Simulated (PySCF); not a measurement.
C$_{3}$H$_{6}$Cl, charge -1, singlet, at the geometry of the source list, with bond 5-1 at 1.3 times its length; HF/3-21G (PySCF).

PySCF was given this input:
```python
from pyscf import gto, scf

mol = gto.Mole()
mol.atom = '''
    C     0.04979000   -0.68414400    0.00000000
    C     1.52274800   -0.28696800    0.00000000
    C    -0.84283900    0.54112100    0.00000000
    H    -0.17910800   -1.29391700    0.87920100
    H    -0.24777740   -1.47684890   -1.14296130
    Cl   -2.57564900    0.09794300    0.00000000
    H     1.77204300    0.30590400   -0.88473000
    H     1.77204300    0.30590400    0.88473000
    H    -0.66995800    1.15403600    0.88646000
    H    -0.66995800    1.15403600   -0.88646000
'''
mol.basis = '3-21g'
mol.charge = -1
mol.verbose = 4
mol.build()

mf = scf.RHF(mol)
mf.init_guess = '1e'
mf.kernel()
```

Output, abridged:

```
PySCF version 2.14.0

[INPUT] verbose = 4
[INPUT] num. atoms = 10
[INPUT] num. electrons = 42
[INPUT] charge = -1
[INPUT] spin (= nelec alpha-beta = 2S) = 0
[INPUT] symmetry False subgroup None
[INPUT] Mole.unit = angstrom
[INPUT] Symbol           X                Y                Z      unit          X                Y                Z       unit  Magmom
[INPUT]  1 C      0.049790000000  -0.684144000000   0.000000000000 AA    0.094089463742  -1.292844789764   0.000000000000 Bohr   0.0
[INPUT]  2 C      1.522748000000  -0.286968000000   0.000000000000 AA    2.877576676729  -0.542290926514   0.000000000000 Bohr   0.0
[INPUT]  3 C     -0.842839000000   0.541121000000   0.000000000000 AA   -1.592734877102   1.022570490251   0.000000000000 Bohr   0.0
[INPUT]  4 H     -0.179108000000  -1.293917000000   0.879201000000 AA   -0.338465066719  -2.445148757919   1.661449098444 Bohr   0.0
[INPUT]  5 H     -0.247777400000  -1.476848900000  -1.142961300000 AA   -0.468231425857  -2.790839948365  -2.159883827977 Bohr   0.0
[INPUT]  6 Cl    -2.575649000000   0.097943000000   0.000000000000 AA   -4.867271203010   0.185085445818   0.000000000000 Bohr   0.0
[INPUT]  7 H      1.772043000000   0.305904000000  -0.884730000000 AA    3.348675950953   0.578074780409  -1.671897394186 Bohr   0.0
[INPUT]  8 H      1.772043000000   0.305904000000   0.884730000000 AA    3.348675950953   0.578074780409   1.671897394186 Bohr   0.0
[INPUT]  9 H     -0.669958000000   1.154036000000   0.886460000000 AA   -1.266037134961   2.180811977889   1.675166620382 Bohr   0.0
[INPUT] 10 H     -0.669958000000   1.154036000000  -0.886460000000 AA   -1.266037134961   2.180811977889  -1.675166620382 Bohr   0.0

nuclear repulsion = 149.272987291767
number of shells = 34
number of NR pGTOs = 90
number of NR cGTOs = 52
basis = 3-21g
ecp = {}

******** <class 'pyscf.scf.hf.RHF'> ********
method = RHF
initial guess = 1e
damping factor = 0
level_shift factor = 0
DIIS = <class 'pyscf.scf.diis.CDIIS'>
diis_start_cycle = 1
diis_space = 8
diis_damp = 0
SCF conv_tol = 1e-09
SCF conv_tol_grad = None
SCF max_cycles = 50
direct_scf = True
direct_scf_tol = 1e-13
Set gradient conv threshold to 3.16228e-05
Initial guess from hcore.
  HOMO = -12.2544962795114  LUMO = -11.8211885908177  gap/eV = 11.79090
init E= -545.054691759628
  HOMO = 0.72978342544723  LUMO = 0.738947542969456  gap/eV = 0.24937
cycle= 1 E= -530.316940403704  delta_E= 14.7  |g|=  7.2  |ddm|= 30.4
  HOMO = -1.20736412625952  LUMO = -1.17027662641665  gap/eV = 1.00920
cycle= 2 E= -543.117811285349  delta_E= -12.8  |g|= 5.56  |ddm|= 32.5
  HOMO = 0.0669847310121821  LUMO = 0.128965484161741  gap/eV = 1.68658
cycle= 3 E= -563.686275047582  delta_E= -20.6  |g|= 5.07  |ddm|= 20.6
  HOMO = 0.101713137236902  LUMO = 0.332282011764272  gap/eV = 6.27410
cycle= 4 E= -573.094683544559  delta_E= -9.41  |g|= 1.26  |ddm|= 12.5
  HOMO = -0.0619231577855395  LUMO = 0.327706646524419  gap/eV = 10.60237
cycle= 5 E= -573.519360301715  delta_E= -0.425  |g|= 0.465  |ddm|= 1.99
  HOMO = -0.00262219607252989  LUMO = 0.387915412725025  gap/eV = 10.62707
cycle= 6 E= -573.582131358892  delta_E= -0.0628  |g|= 0.106  |ddm|= 0.726
  HOMO = -0.0114591466926073  LUMO = 0.376049897572566  gap/eV = 10.54466
cycle= 7 E= -573.587270589535  delta_E= -0.00514  |g|= 0.0277  |ddm|= 0.295
  HOMO = -0.0065373145398997  LUMO = 0.381978209151657  gap/eV = 10.57205
cycle= 8 E= -573.587681238446  delta_E= -0.000411  |g|= 0.0114  |ddm|= 0.0947
  HOMO = -0.0111166947143797  LUMO = 0.381693354725268  gap/eV = 10.68891
cycle= 9 E= -573.587739707781  delta_E= -5.85e-05  |g|= 0.00334  |ddm|= 0.0276
  HOMO = -0.0113606059587994  LUMO = 0.382318481117563  gap/eV = 10.71255
cycle= 10 E= -573.587748002212  delta_E= -8.29e-06  |g|= 0.000579  |ddm|= 0.016
  HOMO = -0.0113559273737089  LUMO = 0.382266258219248  gap/eV = 10.71101
cycle= 11 E= -573.587748312295  delta_E= -3.1e-07  |g|= 0.000189  |ddm|= 0.00322
  HOMO = -0.0113314134188318  LUMO = 0.382289137158676  gap/eV = 10.71096
cycle= 12 E= -573.587748347907  delta_E= -3.56e-08  |g|= 4.7e-05  |ddm|= 0.00119
  HOMO = -0.0113348975817824  LUMO = 0.382288201832631  gap/eV = 10.71103
cycle= 13 E= -573.587748350365  delta_E= -2.46e-09  |g|= 1.19e-05  |ddm|= 0.000309
  HOMO = -0.0113362498473095  LUMO = 0.382288542330056  gap/eV = 10.71108
cycle= 14 E= -573.587748350527  delta_E= -1.61e-10  |g|= 3.49e-06  |ddm|= 7.08e-05
  HOMO = -0.0113361460383641  LUMO = 0.382288161411407  gap/eV = 10.71106
Extra cycle  E= -573.587748350537  delta_E= -1.02e-11  |g|= 1.68e-06  |ddm|= 1.27e-05
converged SCF energy = -573.587748350537
```
